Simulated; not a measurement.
The gradient vanishes at this geometry of [SiCl4]+.

```xyz
5

Cl    -1.2561    -1.1773    -1.0608
Si     0.0000     0.0000     0.0000
Cl    -0.7651     1.8719    -0.0072
Cl     0.1604    -0.7923     1.8536
Cl     1.8609     0.0978    -0.7855
```
Charge +1, spin multiplicity 2.

Task: Minimum or saddle, according to r2SCAN/def2-TZVP, unrestricted?

Result: Minimum. Harmonic wavenumbers (cm⁻¹): 98, 109, 109, 119, 188, 413, 517, 517, 518. No other multiplicity that converged ends lower. At this point <S²> = 0.75.
